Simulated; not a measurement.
# Molecular dynamics of CH6FSi, charge -1

The input (input.yaml):

```yaml
crystal:
  periodic: [false, false, false]
  atoms:
    - { symbol: F, position_ang: [1.118981, 0.071403, -1.615284] }
    - { symbol: C, position_ang: [0.536593, -0.169432, 0.972478] }
    - { symbol: Si, position_ang: [-0.387936, 0.12433, -0.713238] }
    - { symbol: H, position_ang: [1.636145, -0.267779, 0.850399] }
    - { symbol: H, position_ang: [0.143749, -1.088053, 1.462102] }
    - { symbol: H, position_ang: [0.323663, 0.670249, 1.67064] }
    - { symbol: H, position_ang: [-0.646043, 1.566551, -1.206448] }
    - { symbol: H, position_ang: [-1.799669, 0.175866, 0.094606] }
    - { symbol: H, position_ang: [-0.925483, -1.082936, -1.515356] }
total_charge: -1
basis:
  gaussian: { orbitals: def2-SVP }
hamiltonian:
  xc: pbe
  dispersion: d4
md:
  timestep: 0.5
  n_steps: 150
  ensemble: nvt_nose_hoover
  temperature: 200.0
  initial_velocities: maxwell_boltzmann
  seed: 8758
scf:
  lower_state_search: "off"
```

Launched with:

```bash
$ dft run input.yaml --threads 1 --pin off --max-ram 2048MiB --backend cpu --events-out ev --progress --plain --runs-dir out
```

It starts from a relaxed structure.

Output, in part (one step line in 6, the closing report, with atoms numbered from 0):

```
md step     0: t =     0.00 fs  T =   200.0 K  F+E_penalty+E_count = -11716.52602375 eV  E_kin = 0.180964 eV  conserved = -11716.34505975 eV  (15 SCF iters)
md step     6: t =     3.00 fs  T =   141.9 K  F+E_penalty+E_count = -11716.47314464 eV  E_kin = 0.128417 eV  conserved = -11716.34473587 eV  (21 SCF iters)
md step    12: t =     6.00 fs  T =    98.3 K  F+E_penalty+E_count = -11716.43363377 eV  E_kin = 0.088909 eV  conserved = -11716.34478767 eV  (20 SCF iters)
md step    18: t =     9.00 fs  T =    88.9 K  F+E_penalty+E_count = -11716.42502884 eV  E_kin = 0.080474 eV  conserved = -11716.34473667 eV  (21 SCF iters)
md step    24: t =    12.00 fs  T =   101.7 K  F+E_penalty+E_count = -11716.43644109 eV  E_kin = 0.091990 eV  conserved = -11716.34484597 eV  (21 SCF iters)
md step    30: t =    15.00 fs  T =   106.1 K  F+E_penalty+E_count = -11716.44007471 eV  E_kin = 0.096008 eV  conserved = -11716.34477059 eV  (20 SCF iters)
md step    36: t =    18.00 fs  T =   112.4 K  F+E_penalty+E_count = -11716.44541869 eV  E_kin = 0.101668 eV  conserved = -11716.34488299 eV  (21 SCF iters)
md step    42: t =    21.00 fs  T =    92.5 K  F+E_penalty+E_count = -11716.42684919 eV  E_kin = 0.083678 eV  conserved = -11716.34476028 eV  (21 SCF iters)
md step    48: t =    24.00 fs  T =    84.3 K  F+E_penalty+E_count = -11716.41904510 eV  E_kin = 0.076313 eV  conserved = -11716.34481230 eV  (21 SCF iters)
md step    54: t =    27.00 fs  T =    82.3 K  F+E_penalty+E_count = -11716.41662344 eV  E_kin = 0.074456 eV  conserved = -11716.34475895 eV  (21 SCF iters)
md step    60: t =    30.00 fs  T =    99.0 K  F+E_penalty+E_count = -11716.43115007 eV  E_kin = 0.089605 eV  conserved = -11716.34482542 eV  (21 SCF iters)
md step    66: t =    33.00 fs  T =   104.2 K  F+E_penalty+E_count = -11716.43503867 eV  E_kin = 0.094305 eV  conserved = -11716.34485632 eV  (20 SCF iters)
md step    72: t =    36.00 fs  T =    84.4 K  F+E_penalty+E_count = -11716.41607658 eV  E_kin = 0.076362 eV  conserved = -11716.34473053 eV  (21 SCF iters)
md step    78: t =    39.00 fs  T =    96.6 K  F+E_penalty+E_count = -11716.42623769 eV  E_kin = 0.087389 eV  conserved = -11716.34471395 eV  (21 SCF iters)
md step    84: t =    42.00 fs  T =   152.4 K  F+E_penalty+E_count = -11716.47551870 eV  E_kin = 0.137931 eV  conserved = -11716.34485520 eV  (21 SCF iters)
md step    90: t =    45.00 fs  T =   164.9 K  F+E_penalty+E_count = -11716.48493879 eV  E_kin = 0.149177 eV  conserved = -11716.34494332 eV  (20 SCF iters)
md step    96: t =    48.00 fs  T =   109.4 K  F+E_penalty+E_count = -11716.43281152 eV  E_kin = 0.098992 eV  conserved = -11716.34467972 eV  (21 SCF iters)
md step   102: t =    51.00 fs  T =    94.7 K  F+E_penalty+E_count = -11716.41839958 eV  E_kin = 0.085721 eV  conserved = -11716.34479101 eV  (21 SCF iters)
md step   108: t =    54.00 fs  T =    98.3 K  F+E_penalty+E_count = -11716.42026229 eV  E_kin = 0.088976 eV  conserved = -11716.34474402 eV  (20 SCF iters)
md step   114: t =    57.00 fs  T =   115.0 K  F+E_penalty+E_count = -11716.43379741 eV  E_kin = 0.104037 eV  conserved = -11716.34478920 eV  (21 SCF iters)
md step   120: t =    60.00 fs  T =   136.3 K  F+E_penalty+E_count = -11716.45107906 eV  E_kin = 0.123285 eV  conserved = -11716.34478511 eV  (21 SCF iters)
md step   126: t =    63.00 fs  T =   142.0 K  F+E_penalty+E_count = -11716.45403362 eV  E_kin = 0.128478 eV  conserved = -11716.34489763 eV  (20 SCF iters)
md step   132: t =    66.00 fs  T =    96.8 K  F+E_penalty+E_count = -11716.41093434 eV  E_kin = 0.087595 eV  conserved = -11716.34472152 eV  (21 SCF iters)
md step   138: t =    69.00 fs  T =    66.1 K  F+E_penalty+E_count = -11716.38178138 eV  E_kin = 0.059853 eV  conserved = -11716.34475344 eV  (21 SCF iters)
md step   144: t =    72.00 fs  T =    63.9 K  F+E_penalty+E_count = -11716.37847903 eV  E_kin = 0.057780 eV  conserved = -11716.34467145 eV  (21 SCF iters)
md step   150: t =    75.00 fs  T =   107.3 K  F+E_penalty+E_count = -11716.41624827 eV  E_kin = 0.097117 eV  conserved = -11716.34484917 eV  (21 SCF iters)
Total energy: -11716.41628079 eV, -430.5703566467 hartree
Atom 0 at     1.136585     0.123745    -1.568064 Å, force     0.140659    -0.009590     0.120043 eV/Å
Atom 1 at     0.539745    -0.192210     0.926436 Å, force     0.275564    -0.220427     0.316733 eV/Å
Atom 2 at    -0.402286     0.110956    -0.708266 Å, force    -0.608446    -0.515047    -0.682520 eV/Å
Atom 3 at     1.450997    -0.759775     0.665532 Å, force     0.180769    -0.120342     0.069637 eV/Å
Atom 4 at    -0.025943    -0.731657     1.719346 Å, force    -0.079804     0.076641    -0.140358 eV/Å
Atom 5 at     0.890607     0.756776     1.365070 Å, force     0.077479     0.333912     0.156209 eV/Å
Atom 6 at    -0.808966     1.299861    -1.563137 Å, force    -0.006895     0.571108    -0.049328 eV/Å
Atom 7 at    -1.819258     0.237817     0.049530 Å, force    -0.066341     0.104692     0.255107 eV/Å
Atom 8 at    -0.924615    -1.171596    -1.360301 Å, force     0.087014    -0.220947    -0.045523 eV/Å
Dipole moment:     0.495605    -0.030826     0.311378 e Å
```

The run went to its last step. The conserved energy stayed within 0.047 meV per atom of its start (net change 0.023 meV per atom), so the integration is sound. The mean temperature of the second half is 45 % below the set value. A run of 0.075 ps of so small a system gives no equilibrium averages. Limits of this set-up: an anion without diffuse functions, the dipole of an ion depends on the origin.

The same pairs are bonded in the first frame and the last. Pairs count as bonded within 1.25 times the sum of covalent radii (0.12 Å more for H–H).

Last frame:

```xyz
9
Properties=species:S:1:pos:R:3
F 1.137 0.124 -1.568
C 0.540 -0.192 0.926
Si -0.402 0.111 -0.708
H 1.451 -0.760 0.665
H -0.026 -0.732 1.719
H 0.891 0.757 1.365
H -0.809 1.300 -1.563
H -1.819 0.238 0.050
H -0.925 -1.172 -1.360
```

The run took 2.9 min on 1 CPU thread of a shared host.
